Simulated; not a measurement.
Results of PBE (plane waves, PAW) for chalcopyrite AgAlSe₂.

Run with plane-wave cutoff 520 eV, 8×8×8 k mesh, Fermi–Dirac smearing 0.01 eV, no spin polarisation, scalar-relativistic PAW data made under PBE.

On both sides of the equilibrium volume: at 24.760 Å³/atom the pressure is 1.12 GPa and the direct gap at Γ 1.162 eV; at 25.771 Å³/atom they are -1.00 GPa and 1.050 eV. The fitted bulk modulus is 52.7 GPa.

### Question
Work out the volume deformation potential of this gap and its pressure coefficient, in two ways.

### Answer
a_V = dE_g/d ln V = (1.050 − 1.162)/ln(25.771/24.760) = -2.80 eV. Since dP = −B d ln V, dE_g/dP = −a_V/B = 53 meV/GPa. Straight from the pressures: (1.162 − 1.050)/(1.12 − (-1.00)) = 53 meV/GPa. At this level and over this range the gap at Γ widens under pressure.

Spin–orbit coupling is not included.

Note: the volume lies 6 % above that of the published cell.

The program is an electronic-structure code.
